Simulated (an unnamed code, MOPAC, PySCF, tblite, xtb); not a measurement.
Potential energy surface of CS₂, singlet: map of symmetric stretch and bend. Scanned: C-S bond length and S-C-S angle.

- GFN2-xTB, 300 K electronic temperature (tblite)
- RHF/def2-TZVP, density fitting (PySCF)
- PBE0/def2-TZVP, density fitting (PySCF)
- r2SCAN/def2-TZVP, density fitting (PySCF)
- RHF/aug-cc-pVTZ (unnamed code)
- MP2/aug-cc-pVTZ = MP2 on RHF/aug-cc-pVTZ, frozen core (unnamed code)
- CCSD/aug-cc-pVTZ = CCSD on RHF/aug-cc-pVTZ, frozen core (unnamed code)
- CCSD(T)/aug-cc-pVTZ = CCSD(T) on RHF/aug-cc-pVTZ, frozen core in the unnamed code
- CCSDT/cc-pVDZ = CCSDT on RHF/cc-pVDZ, frozen core in the unnamed code
- CCSDT(Q)/cc-pVDZ = unnamed code with CCSDT(Q) on RHF/cc-pVDZ, frozen core
- RKS-PBE/aug-cc-pVTZ = restricted PBE/aug-cc-pVTZ (unnamed code)
- PM6, restricted, heats of formation (MOPAC)
- PM7, restricted, heats of formation (MOPAC)
- GFN1-xTB (xtb)
- RKS-B3LYP/6-31G* = restricted B3LYP/6-31G*, spherical d (PySCF)
- RHF/LANL2DZ = restricted Hartree-Fock/LANL2DZ, with its core potentials past Ne (PySCF)
- RHF/STO-3G = restricted Hartree-Fock/STO-3G run with PySCF
- RHF/6-31G* = restricted Hartree-Fock/6-31G*, spherical d (PySCF)

Energies in mEh at chosen points (x: C-S bond length (Å); y: S-C-S angle (°)), relative to x = 1.49, y = 180:

```tsv
method	(2.09, 122.14)	(2.04, 165.32)	(1.42, 156.68)	(1.42, 104.86)	(1.57, 122.14)	(1.96, 156.68)	(1.96, 104.86)
GFN2-xTB	220.6	196.3	50.4	226.5	44.6	156.5	176.1
RHF	341.3	426.8	442.3	277.3	250.5	394.4	255.6
PBE0	308.9	211.7	51.7	263.6	75.9	169.8	232.8
r2SCAN	294.6	200.5	52.7	275.0	74.5	160.1	224.5
RHF/aug-cc-pVTZ	277.2	226.5	53.7	278.9	90.7	185.6	249.2
MP2/aug-cc-pVTZ	257.5	208.1	56.2	269.6	69.6	159.6	222.0
CCSD/aug-cc-pVTZ	238.2	195.7	55.3	263.9	73.8	156.0	206.7
CCSD(T)/aug-cc-pVTZ	213.4	176.1	56.7	259.9	67.8	138.7	184.3
CCSDT/cc-pVDZ	195.3	160.1	64.6	—	64.8	123.4	—
CCSDT(Q)/cc-pVDZ	183.8	153.4	64.7	—	63.6	118.7	—
RKS-PBE/aug-cc-pVTZ	215.6	175.5	55.7	264.0	66.2	137.8	191.1
PM6	251.2	214.7	34.5	182.7	57.7	173.9	210.1
PM7	243.5	211.3	34.0	195.5	66.2	173.1	206.4
GFN1-xTB	255.8	219.6	56.2	254.0	54.6	172.8	207.5
RKS-B3LYP/6-31G*	227.0	185.0	57.8	287.5	72.6	146.0	213.7
RHF/LANL2DZ	261.8	340.8	66.0	369.8	264.7	321.0	198.9
RHF/STO-3G	382.8	463.4	54.9	374.0	302.2	424.2	285.7
RHF/6-31G*	335.6	421.4	460.1	295.1	257.4	391.1	252.9
```

Dashes: no converged value, or the column stops at the first point that the program doubted or that broke a chosen test of continuity, which isn't proof of a fault.
